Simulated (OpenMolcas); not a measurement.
# HBS (hydrogen boron sulfide), step by step

Wanted: the energy (HF/ANO-RCC-MB), then the excited states (CASSCF(10,9)/ANO-RCC-VDZP), then the vertical excitations (CASPT2(10,9)/ANO-RCC-VDZP) of HBS (hydrogen boron sulfide). 

The calculation is run with OpenMolcas 26.06.

### Step 1. Starting point

HBS: 3 atoms, total charge 0, spin state singlet. As SMILES, `B=S`. The shape is that of a PBE0-D4/def2-TZVP optimisation.

Bond lengths: B1–S2 1.598 Å, B1–H3 1.175 Å. Angles: S2–B1–H3 180.0°.

### Step 2. A single-point energy at HF/ANO-RCC-MB (DKH2) (run 1)

Contents of step1.inp:

```
&gateway
  coord
  3
  angstrom
  B       -0.038660      -0.014560       0.134750
  S        0.399170       0.147640      -1.393290
  H       -0.360510      -0.133080       1.258530
  basis=ANO-RCC-MB
  group=NoSym

&seward

&scf
  prorbitals=0
```

Started as:

```console
$ export MOLCAS_MEM=1860
$ pymolcas step1.inp > step1.log
```

The log of the run:

```text
--- Start Module: gateway ---
[...]
--- Stop Module: gateway /rc=_RC_ALL_IS_WELL_ ---
--- Start Module: seward ---
[...]
      Basis functions           15
--- Stop Module: seward /rc=_RC_ALL_IS_WELL_ ---
--- Start Module: scf ---
[...]
       Convergence after   8 Iterations
[...]
::    Total SCF energy                               -423.8086091609
[...]
      Total spin, S                                     0.0000000000
[...]
      Total electronic charge=   22.000000
      Total            charge=   -0.000000
[...]
      Dipole Moment (debye):
      Origin of the operator (angstrom)=    0.2722    0.1006   -0.9501
                   X= -4.4517E-01               Y= -1.6508E-01               Z=  1.5535E+00           Total=  1.6245E+00
      Quadrupole Moment (debye*angstrom):
[...]
--- Stop Module: scf /rc=_RC_ALL_IS_WELL_ ---
[...]
```

It took 1.6 s on 1 thread of Arm Neoverse V2, shared host; peak memory 0.37 GiB.

### Step 3. The excited states at CASSCF(10,9)/ANO-RCC-VDZP (DKH2, 3 states averaged) (run 2)

Contents of step2.inp:

```
* BHS CASSCF
>>> EXPORT MOLCAS_PRINT=2

&GATEWAY
  Coord
  3
  angstrom
  B       -0.038660      -0.014560       0.134750
  S        0.399170       0.147640      -1.393290
  H       -0.360510      -0.133080       1.258530
  Basis = ANO-RCC-MB
  Group = NoSym

&SEWARD

&RASSCF
  FileOrb = $CurrDir/step1.ScfOrb
  Spin = 1
  Nactel = 10 0 0
  Inactive = 6
  Ras2 = 9
  CIRoot = 3 3 1
  OrbListing = Nothing
>>> COPY $Project.RunFile RUNFIL1
>>> COPY $Project.RasOrb INPORB

&GATEWAY
  Coord
  3
  angstrom
  B       -0.038660      -0.014560       0.134750
  S        0.399170       0.147640      -1.393290
  H       -0.360510      -0.133080       1.258530
  Basis = ANO-RCC-VDZP
  Group = NoSym

&SEWARD
>>> COPY $Project.RunFile RUNFIL2

&EXPBAS

&RASSCF
  FileOrb = $Project.ExpOrb
  Spin = 1
  Nactel = 10 0 0
  Inactive = 6
  Ras2 = 9
  CIRoot = 3 3 1
  OrbListing = Nothing
  OrbAppear = Compact
```

Started as:

```console
$ export MOLCAS_MEM=1860
$ pymolcas step2.inp > step2.log
```

The log of the run:

```text
--- Start Module: gateway ---
[...]
      Basis functions           15
[...]
      Number of active orbitals                  9
[...]
      Spin quantum number                      0.0
[...]
      Active orbitals                            9
[...]
      Number of CSFs                          5292
[...]
      Number of root(s) required                 3
[...]
      Convergence after  5 iterations
[...]
      Natural orbitals and occupation numbers for root  1
      sym 1:   1.997268   1.973619   1.978187   1.941859   1.941859   0.062351   0.062351   0.030324   0.012180
      Natural orbitals and occupation numbers for root  2
      sym 1:   1.997906   1.973918   1.981804   1.495488   1.495499   0.508606   0.508595   0.027298   0.010885
      Natural orbitals and occupation numbers for root  3
      sym 1:   1.994301   1.971308   1.982083   1.497796   1.497784   0.509064   0.509075   0.027767   0.010823
      ************************************************************************************************************************
      *                                                    Final results                                                     *
[...]
::    RASSCF root number  1 Total energy:   -423.89721159
::    RASSCF root number  2 Total energy:   -423.66687799
::    RASSCF root number  3 Total energy:   -423.66359347
[...]
      Basis functions           37
[...]
      Convergence after 15 iterations
[...]
      Natural orbitals and occupation numbers for root  1
      sym 1:   1.996092   1.973094   1.977643   1.949579   1.949579   0.054132   0.054132   0.028928   0.016822
      Natural orbitals and occupation numbers for root  2
      sym 1:   1.995384   1.975745   1.979328   1.494982   1.495000   0.508610   0.508592   0.025609   0.016750
      Natural orbitals and occupation numbers for root  3
      sym 1:   1.992279   1.973788   1.978408   1.497353   1.497335   0.509292   0.509274   0.025501   0.016770
      ************************************************************************************************************************
      *                                                    Final results                                                     *
[...]
::    RASSCF root number  1 Total energy:   -424.00200827
::    RASSCF root number  2 Total energy:   -423.78741990
::    RASSCF root number  3 Total energy:   -423.78514893
[...]
      Dipole Moment (debye):
      Origin of the operator (angstrom)=    0.2722    0.1006   -0.9501
                   X= -9.9686E-02               Y= -3.6721E-02               Z=  3.4806E-01           Total=  3.6391E-01
      Quadrupole Moment (debye*angstrom):
[...]
```

Run time: 8.7 s. Hardware: 1 thread of Arm Neoverse V2, shared host; peak memory 0.38 GiB.

The roots found:

```
excited state  energy (eV)
            1        5.839
            2        5.901
```

### Step 4. The vertical excitations at CASPT2(10,9)/ANO-RCC-VDZP (DKH2, ipea shift 0.25 Eh, pt2 variant MS, 3 states averaged) (run 3)

Contents of step3.inp:

```
* BHS CASPT2

&GATEWAY
 COORD
 3
 angstrom
 B       -0.038660      -0.014560       0.134750
 S        0.399170       0.147640      -1.393290
 H       -0.360510      -0.133080       1.258530
 BASIS
 ANO-RCC-VDZP
 GROUP
 NoSym

&SEWARD

&RASSCF
 FILEORB
 $CurrDir/step2.RasOrb
 SPIN
 1
 NACTEL
 10 0 0
 INACTIVE
 6
 RAS2
 9
 CIROOT
 3 3 1
 ORBLISTING
 Nothing
 ORBAPPEAR
 Compact

&CASPT2
 MULTISTATE
 all
 IMAGINARY
 0.2

&RASSI
 NROFJOBIPHS
 1 all
 IPHNAMES
 JOBMIX
 EJOB
```

Started as:

```console
$ export MOLCAS_MEM=1860
$ pymolcas step3.inp > step3.log
```

The log of the run:

```text
[...]
      Basis functions           37
[...]
      Number of active orbitals                  9
[...]
      Spin quantum number                      0.0
[...]
      Active orbitals                            9
[...]
      Number of CSFs                          5292
[...]
      Number of root(s) required                 3
[...]
      Convergence after  5 iterations
[...]
      printout of CI-coefficients larger than  0.05 for root  1
      energy=    -424.002008
      conf/sym  111111111     Coeff  Weight
             1  222220000   0.94147 0.88637
             2  2222ud000  -0.15474 0.02394
             3  222202000  -0.09255 0.00856
            18  222u20d00   0.15474 0.02394
            19  222udud00   0.08452 0.00714
            20  222uudd00   0.06796 0.00462
[...]
      Natural orbitals and occupation numbers for root  1
      sym 1:   1.996093   1.973094   1.977644   1.949582   1.949582   0.054128   0.054128   0.028927   0.016821
      Natural orbitals and occupation numbers for root  2
      sym 1:   1.995384   1.975746   1.979328   1.494981   1.495002   0.508611   0.508590   0.025609   0.016749
      Natural orbitals and occupation numbers for root  3
      sym 1:   1.992280   1.973789   1.978409   1.497354   1.497334   0.509292   0.509272   0.025501   0.016769
      ************************************************************************************************************************
      *                                                    Final results                                                     *
[...]
::    RASSCF root number  1 Total energy:   -424.00200827
::    RASSCF root number  2 Total energy:   -423.78741988
[...]
      Total electronic charge=   22.000000
      Total            charge=   -0.000000
[...]
      Dipole Moment (debye):
      Origin of the operator (angstrom)=    0.2722    0.1006   -0.9501
                   X= -9.9748E-02               Y= -3.6744E-02               Z=  3.4827E-01           Total=  3.6413E-01
      Quadrupole Moment (debye*angstrom):
[...]
::    MS-CASPT2 Root  3     Total energy:   -423.93336925
[...]
::    RASSI State    1     Total energy:    -424.14308398355115
::    RASSI State    2     Total energy:    -423.93606839514098
::    RASSI State    3     Total energy:    -423.93336924567211
[...]
  SPIN-FREE ENERGIES:
  (Shifted by EMIN (a.u.) =       -424.1430839836)
 SF State       Relative EMIN(au)   Rel lowest level(eV)    D:o, cm**(-1)
     1             0.0000000000        0.0000000000              0.0000
     2             0.2070155884        5.6331811352          45434.6700
     3             0.2097147379        5.7066287339          46027.0648
[...]
```

Run time: 9.9 s. Hardware: 1 thread of Arm Neoverse V2, shared host; peak memory 0.38 GiB.

The roots found:

```
excited state  energy (eV)  strength
            1        5.633    0.0000
            2        5.707    0.0000
```

### Step 5. Results

| quantity | value |
| --- | --- |
| run 1, HF/ANO-RCC-MB: total energy | -423.80861 Eh |
| run 1, HF/ANO-RCC-MB: dipole moment | 1.62 D |
| run 1, HF/ANO-RCC-MB: HOMO energy | -12.35 eV |
| run 1, HF/ANO-RCC-MB: LUMO energy | 1.99 eV |
| run 1, HF/ANO-RCC-MB: HOMO–LUMO gap | 14.34 eV |
| run 2, CASSCF(10,9)/ANO-RCC-VDZP: energy of the lowest of 3 roots | -424.00201 Eh |
| run 2, CASSCF(10,9)/ANO-RCC-VDZP: dipole moment (CASSCF density) | 0.89 D |
| run 2, CASSCF(10,9)/ANO-RCC-VDZP: lowest excitation energy within this active space | 5.84 eV |
| run 3, CASPT2(10,9)/ANO-RCC-VDZP: energy of the lowest of 3 roots | -424.14308 Eh |
| run 3, CASPT2(10,9)/ANO-RCC-VDZP: dipole moment (CASSCF density) | 0.89 D |
| run 3, CASPT2(10,9)/ANO-RCC-VDZP: lowest excitation energy within this active space | 5.63 eV |

What this shows: Mulliken charges (run 1, HF/ANO-RCC-MB) run from -0.11 on S2 to +0.08 on H3.
